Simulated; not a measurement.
Input file:

```yaml
crystal:
  periodic: [false, false, false]
  atoms:
    - {symbol: B, position_ang: [0.000000, -1.336957, 0.188448]}
    - {symbol: P, position_ang: [0.000000, 0.294228, 0.979363]}
    - {symbol: Si, position_ang: [0.000000, 0.190151, -1.152618]}
basis:
  gaussian: {orbitals: 6-31G}
correlation: {active_space: {window: {electrons: 6, orbitals: 6}}}
scf: {omitted_lower_state_checks: [cluster_reference]}
magnetization: {spin_polarized: true, initial_magnetization: 4}
```

```sh
$ dft run in.yaml --threads 1 --pin off --events-out ev --progress --plain --max-ram 2393MiB
```

Problem. What does the program do with this input?

Solution. Refused. The input was made wrong on purpose (active space on unrestricted orbitals), so the run isn't a sound calculation of what was asked.
```
Error: invalid value for `correlation.active_space`: it starts from restricted Hartree–Fock orbitals; set hamiltonian.xc: hf without magnetization.spin_polarized
```

The run behind this (3 atoms in its input) lasted 0.03 s of wall time on one thread of Arm Neoverse V1. The host was shared, and the program was a development build.
